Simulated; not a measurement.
# How the smallest direct gap on the k points sampled of wurtzite BeO moves with the method

No measured value is used here.

```
level (code)           value (eV)
---------------------  ----------
LDA                 7.54
PBE                 7.61
r²SCAN              8.46
Hartree–Fock       18.95
G0W0@HSE06           [?]
```

Q: Some entries are withheld; supply them.

A: 
- G0W0@HSE06, value (eV): 11.47

Computed values are for a static lattice.  G0W0@HSE06: GW on a hybrid start was not checked against another program. Values are at the measured cell. Cutoffs and k meshes differ between the levels. The program's density-functional and Hartree–Fock values are scalar-relativistic unless marked +SOC, with PAW data made under PBE.
